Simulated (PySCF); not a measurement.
# H2O: NMR shifts at several levels of theory, part 2 of 2

PySCF 2.14.0. Atoms count from 0.

## (8) NMR shieldings: BP86/def2-TZVP

Job settings and geometry (Å):

```
{"job": {"kind": "nmr", "xc": "BP86", "basis": "def2-TZVP", "pop": false}, "charge": 0, "multiplicity": 1}
O      0.004291     0.378521    -0.002555
H     -0.768585    -0.189524    -0.011120
H      0.775774    -0.191535     0.001121
```

Level: GIAO BP86/def2-TZVP NMR shielding, non-relativistic, gas phase.

Standard output:

```text
coarse grid: 2328 points
cycle   1  E = -76.3532129175  dE =  6.563e-02  |g| = 7.917e-01  |ddm| = 9.701e-01
cycle   2  E = -76.0309799071  dE =  3.222e-01  |g| = 1.526e+00  |ddm| = 1.264e+00
cycle   3  E = -76.4626470265  dE = -4.317e-01  |g| = 4.637e-02  |ddm| = 9.321e-01
cycle   4  E = -76.4631106088  dE = -4.636e-04  |g| = 9.992e-03  |ddm| = 3.419e-02
cycle   5  E = -76.4631255090  dE = -1.490e-05  |g| = 2.095e-03  |ddm| = 3.958e-03
cycle   6  E = -76.4631262834  dE = -7.744e-07  |g| = 5.076e-05  |ddm| = 1.056e-03
final grid: 21952 points
cycle   7  E = -76.4625634632  dE = -2.233e-05  |g| = 1.535e-03  |ddm| = 7.682e-03
cycle   8  E = -76.4625634007  dE =  6.254e-08  |g| = 1.481e-03  |ddm| = 1.186e-03
cycle   9  E = -76.4625637261  dE = -3.254e-07  |g| = 7.375e-04  |ddm| = 9.809e-04
cycle  10  E = -76.4625638114  dE = -8.531e-08  |g| = 3.383e-05  |ddm| = 3.492e-04
cycle  11  E = -76.4625638116  dE = -2.070e-10  |g| = 3.399e-06  |ddm| = 1.821e-05
converged SCF energy = -76.4625638116

GIAO shielding tensors (ppm)
atom      isotropic    diamagn.    paramagn.     s11        s22        s33       span
  0 O      332.566     386.152     -53.585    305.666    333.631    358.402     52.736
  1 H       31.811      29.978       1.833     24.916     26.489     44.028     19.112
  2 H       31.810      29.975       1.835     24.915     26.489     44.026     19.111
```

Wall time 0.4 s (1 thread, shared host).

Key values: δ O0 0.0, H1 0.12 ppm (means over like atoms).

## (9) Nuclear shieldings: OPBE/def2-TZVP

Job settings and geometry (Å):

```
{"job": {"kind": "nmr", "xc": "OPBE", "basis": "def2-TZVP", "pop": false}, "charge": 0, "multiplicity": 1}
O      0.004291     0.378521    -0.002555
H     -0.768585    -0.189524    -0.011120
H      0.775774    -0.191535     0.001121
```

With the program's defaults for keys left out, this is: GIAO OPBE/def2-TZVP NMR shielding, non-relativistic, gas phase.

Standard output:

```text
coarse grid: 2328 points
cycle   1  E = -76.3226475509  dE =  4.667e-02  |g| = 7.395e-01  |ddm| = 9.696e-01
cycle   2  E = -76.0672477619  dE =  2.554e-01  |g| = 1.360e+00  |ddm| = 1.232e+00
cycle   3  E = -76.4218261027  dE = -3.546e-01  |g| = 3.334e-02  |ddm| = 8.914e-01
cycle   4  E = -76.4220332602  dE = -2.072e-04  |g| = 7.803e-03  |ddm| = 2.132e-02
cycle   5  E = -76.4220428634  dE = -9.603e-06  |g| = 7.774e-04  |ddm| = 3.316e-03
final grid: 21952 points
cycle   6  E = -76.4250614889  dE = -2.267e-05  |g| = 1.089e-02  |ddm| = 1.467e-02
cycle   7  E = -76.4250226659  dE =  3.882e-05  |g| = 1.834e-02  |ddm| = 1.365e-02
cycle   8  E = -76.4250794885  dE = -5.682e-05  |g| = 6.611e-04  |ddm| = 9.148e-03
cycle   9  E = -76.4250795685  dE = -8.000e-08  |g| = 2.776e-05  |ddm| = 3.557e-04
cycle  10  E = -76.4250795686  dE = -1.100e-10  |g| = 3.831e-06  |ddm| = 1.176e-05
converged SCF energy = -76.4250795686

GIAO shielding tensors (ppm)
atom      isotropic    diamagn.    paramagn.     s11        s22        s33       span
  0 O      335.451     386.601     -51.149    309.141    338.037    359.176     50.035
  1 H       31.789      29.872       1.917     24.820     26.382     44.164     19.344
  2 H       31.787      29.869       1.919     24.819     26.381     44.162     19.343
```

Run time: 0.4 s. Hardware: 1 thread, shared host.

In short: δ O0 0.0, H1 0.09 ppm (means over like atoms).

## (10) NMR shieldings: KT2/def2-TZVP

Job settings and geometry (Å):

```
{"job": {"kind": "nmr", "xc": "KT2", "basis": "def2-TZVP", "pop": false}, "charge": 0, "multiplicity": 1}
O      0.004291     0.378521    -0.002555
H     -0.768585    -0.189524    -0.011120
H      0.775774    -0.191535     0.001121
```

Level: GIAO KT2/def2-TZVP NMR shielding, non-relativistic, gas phase.

Standard output:

```text
coarse grid: 2328 points
cycle   1  E = -77.3775434259  dE =  6.924e-02  |g| = 8.234e-01  |ddm| = 9.721e-01
cycle   2  E = -77.0513061348  dE =  3.262e-01  |g| = 1.514e+00  |ddm| = 1.324e+00
cycle   3  E = -77.4979151021  dE = -4.466e-01  |g| = 4.651e-02  |ddm| = 9.845e-01
cycle   4  E = -77.4984367425  dE = -5.216e-04  |g| = 9.890e-03  |ddm| = 4.132e-02
cycle   5  E = -77.4984512111  dE = -1.447e-05  |g| = 2.370e-03  |ddm| = 3.603e-03
cycle   6  E = -77.4984522355  dE = -1.024e-06  |g| = 6.069e-05  |ddm| = 1.190e-03
final grid: 21952 points
cycle   7  E = -77.5055307045  dE = -5.695e-05  |g| = 2.551e-03  |ddm| = 1.768e-02
cycle   8  E = -77.5055305914  dE =  1.130e-07  |g| = 1.692e-03  |ddm| = 1.499e-03
cycle   9  E = -77.5055307815  dE = -1.901e-07  |g| = 1.226e-03  |ddm| = 1.363e-03
cycle  10  E = -77.5055310443  dE = -2.627e-07  |g| = 2.573e-05  |ddm| = 6.104e-04
cycle  11  E = -77.5055310444  dE = -1.448e-10  |g| = 4.645e-06  |ddm| = 1.655e-05
converged SCF energy = -77.5055310444

GIAO shielding tensors (ppm)
atom      isotropic    diamagn.    paramagn.     s11        s22        s33       span
  0 O      333.748     389.552     -55.804    307.993    336.447    356.803     48.810
  1 H       31.872      29.900       1.972     24.995     26.672     43.949     18.954
  2 H       31.871      29.897       1.974     24.994     26.672     43.947     18.953
```

It took 0.4 s on 1 thread, shared host.

In short: δ O0 0.0, H1 0.07 ppm (means over like atoms).

## (11) Nuclear shieldings: KT3/def2-TZVP

Job settings and geometry (Å):

```
{"job": {"kind": "nmr", "xc": "KT3", "basis": "def2-TZVP", "pop": false}, "charge": 0, "multiplicity": 1}
O      0.004291     0.378521    -0.002555
H     -0.768585    -0.189524    -0.011120
H      0.775774    -0.191535     0.001121
```

With the program's defaults for keys left out, this is: GIAO KT3/def2-TZVP NMR shielding, non-relativistic, gas phase.

Standard output:

```text
coarse grid: 2328 points
cycle   1  E = -77.3078099123  dE =  6.673e-02  |g| = 8.189e-01  |ddm| = 9.723e-01
cycle   2  E = -76.9696570022  dE =  3.382e-01  |g| = 1.519e+00  |ddm| = 1.415e+00
cycle   3  E = -77.4283409333  dE = -4.587e-01  |g| = 4.243e-02  |ddm| = 1.068e+00
cycle   4  E = -77.4287442868  dE = -4.034e-04  |g| = 8.219e-03  |ddm| = 3.571e-02
cycle   5  E = -77.4287552598  dE = -1.097e-05  |g| = 1.365e-03  |ddm| = 3.414e-03
cycle   6  E = -77.4287556337  dE = -3.739e-07  |g| = 8.309e-05  |ddm| = 9.419e-04
final grid: 21952 points
cycle   7  E = -77.4355468632  dE = -5.192e-05  |g| = 6.277e-03  |ddm| = 1.838e-02
cycle   8  E = -77.4355358100  dE =  1.105e-05  |g| = 9.741e-03  |ddm| = 7.280e-03
cycle   9  E = -77.4355518888  dE = -1.608e-05  |g| = 8.851e-04  |ddm| = 5.234e-03
cycle  10  E = -77.4355520349  dE = -1.461e-07  |g| = 2.210e-05  |ddm| = 4.914e-04
cycle  11  E = -77.4355520350  dE = -1.074e-10  |g| = 4.510e-06  |ddm| = 1.510e-05
converged SCF energy = -77.4355520350

GIAO shielding tensors (ppm)
atom      isotropic    diamagn.    paramagn.     s11        s22        s33       span
  0 O      333.194     389.005     -55.811    307.089    337.186    355.308     48.219
  1 H       31.977      29.954       2.023     25.118     26.828     43.985     18.866
  2 H       31.976      29.951       2.025     25.117     26.827     43.983     18.865
```

Run time: 0.4 s. Hardware: 1 thread, shared host.

In short: δ O0 0.0, H1 0.13 ppm (means over like atoms).

## (12) Nuclear shieldings: B97-D/def2-TZVP

Job settings and geometry (Å):

```
{"job": {"kind": "nmr", "xc": "B97-D", "basis": "def2-TZVP", "pop": false}, "charge": 0, "multiplicity": 1}
O      0.004291     0.378521    -0.002555
H     -0.768585    -0.189524    -0.011120
H      0.775774    -0.191535     0.001121
```

With the program's defaults for keys left out, this is: GIAO B97-D/def2-TZVP NMR shielding, non-relativistic, gas phase.

Standard output:

```text
coarse grid: 2328 points
cycle   1  E = -76.3027514155  dE =  6.608e-02  |g| = 8.030e-01  |ddm| = 9.726e-01
cycle   2  E = -75.9873949651  dE =  3.154e-01  |g| = 1.506e+00  |ddm| = 1.305e+00
cycle   3  E = -76.4168484225  dE = -4.295e-01  |g| = 4.225e-02  |ddm| = 9.641e-01
cycle   4  E = -76.4172453694  dE = -3.969e-04  |g| = 9.674e-03  |ddm| = 3.325e-02
cycle   5  E = -76.4172591696  dE = -1.380e-05  |g| = 2.075e-03  |ddm| = 3.756e-03
cycle   6  E = -76.4172599399  dE = -7.703e-07  |g| = 6.646e-05  |ddm| = 1.162e-03
final grid: 21952 points
cycle   7  E = -76.4217083227  dE = -2.256e-05  |g| = 3.625e-03  |ddm| = 8.626e-03
cycle   8  E = -76.4217031754  dE =  5.147e-06  |g| = 6.664e-03  |ddm| = 4.664e-03
cycle   9  E = -76.4217105743  dE = -7.399e-06  |g| = 1.103e-04  |ddm| = 3.089e-03
cycle  10  E = -76.4217105759  dE = -1.627e-09  |g| = 1.604e-05  |ddm| = 6.835e-05
cycle  11  E = -76.4217105760  dE = -3.547e-11  |g| = 2.899e-06  |ddm| = 6.583e-06
converged SCF energy = -76.4217105760

GIAO shielding tensors (ppm)
atom      isotropic    diamagn.    paramagn.     s11        s22        s33       span
  0 O      331.495     386.432     -54.937    304.465    332.632    357.389     52.924
  1 H       31.821      29.915       1.906     24.943     26.542     43.980     19.037
  2 H       31.820      29.912       1.908     24.942     26.541     43.978     19.036
```

It took 0.4 s on 1 thread, shared host.

This run: δ O0 0.0, H1 0.29 ppm (means over like atoms).

## (13) Shielding tensors: B3LYP/def2-TZVP

Job settings and geometry (Å):

```
{"job": {"kind": "nmr", "xc": "B3LYP", "basis": "def2-TZVP", "pop": false}, "charge": 0, "multiplicity": 1}
O      0.004291     0.378521    -0.002555
H     -0.768585    -0.189524    -0.011120
H      0.775774    -0.191535     0.001121
```

Level: GIAO B3LYP/def2-TZVP NMR shielding, non-relativistic, gas phase.

Standard output:

```text
coarse grid: 2328 points
cycle   1  E = -76.3737204375  dE =  1.971e-02  |g| = 7.192e-01  |ddm| = 9.569e-01
cycle   2  E = -76.2328175815  dE =  1.409e-01  |g| = 1.145e+00  |ddm| = 9.440e-01
cycle   3  E = -76.4641923859  dE = -2.314e-01  |g| = 3.094e-02  |ddm| = 6.132e-01
cycle   4  E = -76.4643684592  dE = -1.761e-04  |g| = 6.036e-03  |ddm| = 1.664e-02
cycle   5  E = -76.4643737853  dE = -5.326e-06  |g| = 7.815e-04  |ddm| = 2.266e-03
final grid: 21952 points
cycle   6  E = -76.4629143165  dE = -1.634e-05  |g| = 1.339e-03  |ddm| = 5.958e-03
cycle   7  E = -76.4629142224  dE =  9.413e-08  |g| = 1.499e-03  |ddm| = 1.100e-03
cycle   8  E = -76.4629145682  dE = -3.458e-07  |g| = 3.068e-04  |ddm| = 7.811e-04
cycle   9  E = -76.4629145832  dE = -1.501e-08  |g| = 2.710e-05  |ddm| = 1.494e-04
cycle  10  E = -76.4629145833  dE = -1.286e-10  |g| = 2.213e-06  |ddm| = 1.342e-05
converged SCF energy = -76.4629145833

GIAO shielding tensors (ppm)
atom      isotropic    diamagn.    paramagn.     s11        s22        s33       span
  0 O      332.411     386.155     -53.744    306.435    332.322    358.476     52.041
  1 H       31.622      29.848       1.774     24.664     26.199     44.002     19.338
  2 H       31.620      29.845       1.776     24.663     26.198     44.000     19.337
```

Wall time 0.4 s (1 thread, shared host).

This run: δ O0 0.0, H1 0.48 ppm (means over like atoms).

## (14) Side by side: NMR shifts

Isotropic shieldings (ppm), means over like atoms, with basis size and wall time:

| run | H1 | O0 | functions | time |
| --- | --- | --- | --- | --- |
| X3LYP/def2-SVP | 31.47 | 344.8 | 24 | 0.4 s |
| PW91/def2-SVP | 31.68 | 343.0 | 24 | 0.3 s |
| HF/def2-TZVP | 30.98 | 331.2 | 43 | 0.1 s |
| LDA/def2-TZVP | 31.27 | 339.2 | 43 | 0.3 s |
| PBE/def2-TZVP | 31.79 | 334.5 | 43 | 0.4 s |
| BLYP/def2-TZVP | 31.90 | 332.3 | 43 | 0.4 s |
| BP86/def2-TZVP | 31.81 | 332.6 | 43 | 0.4 s |
| OPBE/def2-TZVP | 31.79 | 335.5 | 43 | 0.4 s |
| KT2/def2-TZVP | 31.87 | 333.7 | 43 | 0.4 s |
| KT3/def2-TZVP | 31.98 | 333.2 | 43 | 0.4 s |
| B97-D/def2-TZVP | 31.82 | 331.5 | 43 | 0.4 s |
| B3LYP/def2-TZVP | 31.62 | 332.4 | 43 | 0.4 s |

## (15) Results

This closing draws on all 2 parts.

| quantity | value |
| --- | --- |
| 1H shifts against TMS (X3LYP/def2-SVP, means over atoms taken as alike) | 0.39 ppm |
| shieldings of O (X3LYP/def2-SVP) | O0 344.8 ppm |
| range of the shielding of O0 | 331.2 to 344.8 ppm |

What this shows: Single values in the summary come from the first run of each kind that ended normally (X3LYP/def2-SVP), which need not be the best level. At X3LYP/def2-SVP: The largest span, 43 ppm, is at O0, where the paramagnetic term is -34 ppm. Across the 12 runs the shielding of O0 moves most, between 331.2 (HF/def2-TZVP) and 344.8 ppm (X3LYP/def2-SVP).
